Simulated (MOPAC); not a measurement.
# PM3 run of C4H4O (SMILES C#COC=C)

What is the adiabatic ionisation energy of C4H4O at PM3? 

The calculation is run with MOPAC 23.2.5.

10 further runs of the same task are left out: 10 set aside as unsound or not needed.

### Step 1. The molecule

C4H4O has 9 atoms, charge 0, and is taken as a singlet. As SMILES, `C#COC=C`. All atoms were displaced at random from a relaxed shape. The run starts from this shape.

Bond lengths: C1–C2 1.201 Å, C2–O3 1.295 Å, O3–C4 1.385 Å, C4–C5 1.320 Å, C1–H6 1.060 Å, C4–H7 1.067 Å, C5–H8 1.078 Å, C5–H9 1.080 Å. Angles: C1–C2–O3 178.3°, C2–O3–C4 117.5°, O3–C4–C5 119.4°, C2–C1–H6 179.4°, O3–C4–H7 113.5°, C5–C4–H7 127.1°, C4–C5–H8 122.7°, C4–C5–H9 118.7°, H8–C5–H9 118.5°.

### Step 2. A geometry optimisation at PM3

Input file mol.mop:

```
PM3 PRECISE BONDS CYCLES=300 GNORM=0.05 DISP THREADS=1 AUX(PRECISION=6)
job C4H4O

C      1.512338     2.179735    -0.081051
C      0.599998     1.413328     0.072529
O     -0.399688     0.612803     0.261696
C     -0.220475    -0.721595    -0.062446
C     -1.217698    -1.569657     0.110260
H      2.318629     2.852224    -0.226539
H      0.752386    -0.940333    -0.442690
H     -2.181785    -1.267004     0.486474
H     -1.063752    -2.609218    -0.136636
```

Command:

```
$ mopac mol.mop
```

mol.out:

```text
MOPAC v23.2.5
PM3 CALCULATION RESULTS
[...]
 *  GNORM      - EXIT WHEN GRADIENT NORM DROPS BELOW 0.050
[...]
           Empirical Formula: C4 H4 O  =     9 atoms
      MOLECULAR POINT GROUP   :   Cs
[...]
 CYCLE:     1 TIME:   0.004 TIME LEFT:  2.00D  GRAD.:   103.893 HEAT:  47.71730
[...]
 CYCLE:    29 TIME:   0.000 TIME LEFT:  2.00D  GRAD.:     0.050 HEAT:  44.97828
[...]
     SCF FIELD WAS ACHIEVED
[...]
                              SUM =         44.97828 KCAL/MOL = FINAL HEAT OF FORMATION
          TOTAL ENERGY            =       -825.86683 EV
          ELECTRONIC ENERGY       =      -2542.59543 EV
          CORE-CORE REPULSION     =       1716.72860 EV
          COSMO AREA              =        115.45 SQUARE ANGSTROMS
          COSMO VOLUME            =         97.40 CUBIC ANGSTROMS
          GRADIENT NORM           =          0.04974          =       0.01658 PER ATOM
          IONIZATION POTENTIAL    =          9.745118 EV
          HOMO LUMO ENERGIES (EV) =         -9.745  0.832
          NO. OF FILLED LEVELS    =         13
          MOLECULAR WEIGHT        =         68.0750         POINT GROUP:  Cs
[...]
                             CARTESIAN COORDINATES
   1    C        1.512779544     2.182625502    -0.076733108
   2    C        0.621946871     1.404599145     0.065360155
   3    O       -0.435567389     0.617188926     0.261235134
   4    C       -0.198346782    -0.719195015    -0.075700532
   5    C       -1.211360908    -1.562790836     0.116007911
   6    H        2.304364543     2.882619474    -0.201181191
   7    H        0.787062568    -0.989762207    -0.471789774
   8    H       -2.180047454    -1.268806655     0.511021668
   9    H       -1.118508371    -2.617689124    -0.119850333
           Empirical Formula: C4 H4 O  =     9 atoms
      MOLECULAR POINT GROUP   :   Cs
[...]
              NET ATOMIC CHARGES AND DIPOLE CONTRIBUTIONS
  ATOM NO.   TYPE          CHARGE      No. of ELECS.   s-Pop       p-Pop
    1          C          -0.205286        4.2053     1.19993     3.00536
    2          C          -0.065847        4.0658     1.16685     2.89900
    3          O          -0.028237        6.0282     1.81312     4.21512
    4          C          -0.011168        4.0112     1.19426     2.81691
    5          C          -0.212680        4.2127     1.18067     3.03201
    6          H           0.205099        0.7949     0.79490
    7          H           0.117165        0.8828     0.88284
    8          H           0.104032        0.8960     0.89597
    9          H           0.096923        0.9031     0.90308
 DIPOLE           X         Y         Z       TOTAL
 POINT-CHG.     0.722    -0.615    -0.359     1.014
 HYBRID         0.138    -0.152    -0.077     0.219
 SUM            0.860    -0.767    -0.436     1.232
[...]
 * JOB ENDED NORMALLY *
[...]
```

Wall time 0.1 s (1 thread of Arm Neoverse N1, shared host).

Step by step:

```
step  energy from the first frame kept (eV)  largest force (eV/Å)
   0                                 0.0000                3.0533
   2                                -0.0912                1.4433
   4                                -0.1108                0.5970
   6                                -0.1155                0.2879
   8                                -0.1168                0.1984
  10                                -0.1175                0.0447
  12                                -0.1180                0.0533
  14                                -0.1183                0.0216
  16                                -0.1185                0.0233
  18                                -0.1186                0.0175
  20                                -0.1187                0.0176
  22                                -0.1188                0.0071
  24                                -0.1188                0.0043
  26                                -0.1188                0.0014
  28                                -0.1188                0.0010
```

After the run. Bond lengths: C1–C2 1.191 Å, C2–O3 1.333 Å, O3–C4 1.398 Å, C4–C5 1.332 Å, C1–H6 1.064 Å, C4–H7 1.096 Å, C5–H8 1.087 Å, C5–H9 1.085 Å. Angles: C1–C2–O3 175.3°, C2–O3–C4 113.2°, O3–C4–C5 116.2°, C2–C1–H6 179.6°, O3–C4–H7 118.4°, C5–C4–H7 125.4°, C4–C5–H8 124.0°, C4–C5–H9 121.3°, H8–C5–H9 114.7°.

### Step 3. The doublet cation: a geometry optimisation at PM3

Input file mol.mop:

```
PM3 GNORM=0.05 CYCLES=300 UHF DOUBLET CHARGE=1 DISP THREADS=1 AUX(PRECISION=6)
C4H4O

C      1.512780 +1     2.182626 +1    -0.076733 +1
C      0.621947 +1     1.404599 +1     0.065360 +1
O     -0.435567 +1     0.617189 +1     0.261235 +1
C     -0.198347 +1    -0.719195 +1    -0.075701 +1
C     -1.211361 +1    -1.562791 +1     0.116008 +1
H      2.304365 +1     2.882619 +1    -0.201181 +1
H      0.787063 +1    -0.989762 +1    -0.471790 +1
H     -2.180047 +1    -1.268807 +1     0.511022 +1
H     -1.118508 +1    -2.617689 +1    -0.119850 +1
```

Command:

```
$ mopac mol.mop
```

mol.out:

```text
MOPAC v23.2.5
PM3 CALCULATION RESULTS
[...]
 *  GNORM      - EXIT WHEN GRADIENT NORM DROPS BELOW 0.050
[...]
           Empirical Formula: C4 H4 O  =     9 atoms
      MOLECULAR POINT GROUP   :   Cs
[...]
 CYCLE:     1 TIME:   0.004 TIME LEFT:  2.00D  GRAD.:   159.010 HEAT:  260.8599
[...]
 CYCLE:    32 TIME:   0.000 TIME LEFT:  2.00D  GRAD.:     0.030 HEAT:  254.8989
[...]
     SCF FIELD WAS ACHIEVED
[...]
                              SUM =        254.89894 KCAL/MOL = FINAL HEAT OF FORMATION
          TOTAL ENERGY            =       -816.76381 EV
          ELECTRONIC ENERGY       =      -2532.37362 EV
          CORE-CORE REPULSION     =       1715.60981 EV
          COSMO AREA              =        115.88 SQUARE ANGSTROMS
          COSMO VOLUME            =         97.25 CUBIC ANGSTROMS
          GRADIENT NORM           =          0.03023          =       0.01008 PER ATOM
          IONIZATION POTENTIAL    =         16.025381 EV
          ALPHA SOMO LUMO (EV)    =        -16.025 -6.382
          BETA  SOMO LUMO (EV)    =        -16.237 -8.395
          NO. OF ALPHA ELECTRONS  =         13
          NO. OF BETA  ELECTRONS  =         12
          MOLECULAR WEIGHT        =         68.0750         POINT GROUP:  Cs
[...]
                             CARTESIAN COORDINATES
   1    C        1.484754280     2.247865782    -0.061117344
   2    C        0.655802304     1.388118940     0.053839411
   3    O       -0.356152193     0.545289530     0.235658820
   4    C       -0.166558913    -0.720697680    -0.084468547
   5    C       -1.278923768    -1.557994186     0.133332200
   6    H        2.227705998     3.015185190    -0.164883469
   7    H        0.798521846    -1.073150059    -0.490463979
   8    H       -2.232148671    -1.208298057     0.533569377
   9    H       -1.214239227    -2.620606969    -0.101794592
           Empirical Formula: C4 H4 O  =     9 atoms
      MOLECULAR POINT GROUP   :   Cs
[...]
              NET ATOMIC CHARGES AND DIPOLE CONTRIBUTIONS
  ATOM NO.   TYPE          CHARGE      No. of ELECS.   s-Pop       p-Pop
    1          C           0.157047        3.8430     1.20799     2.63496
    2          C          -0.241421        4.2414     1.16258     3.07884
    3          O           0.206607        5.7934     1.77593     4.01746
    4          C           0.146017        3.8540     1.23179     2.62219
    5          C           0.069354        3.9306     1.21898     2.71167
    6          H           0.229198        0.7708     0.77080
    7          H           0.163921        0.8361     0.83608
    8          H           0.134121        0.8659     0.86588
    9          H           0.135155        0.8648     0.86484
 DIPOLE           X         Y         Z       TOTAL
 POINT-CHG.     0.161    -2.034    -0.465     2.093
 HYBRID        -0.014    -0.287    -0.053     0.292
 SUM            0.147    -2.321    -0.518     2.383
[...]
                    (S**2)  =    0.810594
[...]
 * JOB ENDED NORMALLY *
[...]
```

It took 0.12 s on 1 thread of Arm Neoverse N1, shared host.

The path in brief:

```
step  energy from the first frame kept (eV)  largest force (eV/Å)
   0                                 0.0000                4.6110
   2                                -0.2181                1.0756
   4                                -0.2336                0.6909
   6                                -0.2420                0.2311
   8                                -0.2457                0.2537
  10                                -0.2488                0.1207
  12                                -0.2530                0.1122
  14                                -0.2555                0.1003
  16                                -0.2571                0.0781
  18                                -0.2576                0.0452
  20                                -0.2580                0.0251
  22                                -0.2583                0.0195
  24                                -0.2584                0.0109
  26                                -0.2585                0.0207
  28                                -0.2585                0.0042
  30                                -0.2585                0.0012
  31                                -0.2585                0.0007
```

After the run. Bond lengths: C1–C2 1.200 Å, C2–O3 1.329 Å, O3–C4 1.320 Å, C4–C5 1.409 Å, C1–H6 1.073 Å, C4–H7 1.105 Å, C5–H8 1.091 Å, C5–H9 1.090 Å. Angles: C1–C2–O3 173.4°, C2–O3–C4 117.8°, O3–C4–C5 114.8°, C2–C1–H6 179.9°, O3–C4–H7 121.4°, C5–C4–H7 123.8°, C4–C5–H8 123.8°, C4–C5–H9 119.9°, H8–C5–H9 116.3°.

### Step 4. Summary of results

At PM3:

```
                                                               quantity           value
                                    run 1, PM3: total energy at the end    -30.35005 Eh
                                              run 1, PM3: dipole moment          1.23 D
                                                run 1, PM3: HOMO energy        -9.74 eV
                                                run 1, PM3: LUMO energy         0.83 eV
                                              run 1, PM3: HOMO–LUMO gap        10.58 eV
                                          run 1, PM3: heat of formation   45.0 kcal/mol
                                doublet cation: total energy at the end    -30.01552 Eh
                             doublet cation: HOMO energy (over α and β)       -16.02 eV
                             doublet cation: LUMO energy (over α and β)        -8.39 eV
                                      doublet cation: heat of formation  254.9 kcal/mol
                                                   doublet cation: ⟨S²⟩           0.811
adiabatic ionisation energy (to the doublet cation, no zero-point term)        9.103 eV
```

**Reading.** The adiabatic ionisation energy (to the doublet cation, no zero-point term) is 9.10 eV (878 kJ/mol). The optimisation (run 1, PM3) took 28 steps and changed the energy by -0.119 eV. The optimisation (doublet cation) took 31 steps and changed the energy by -0.258 eV.
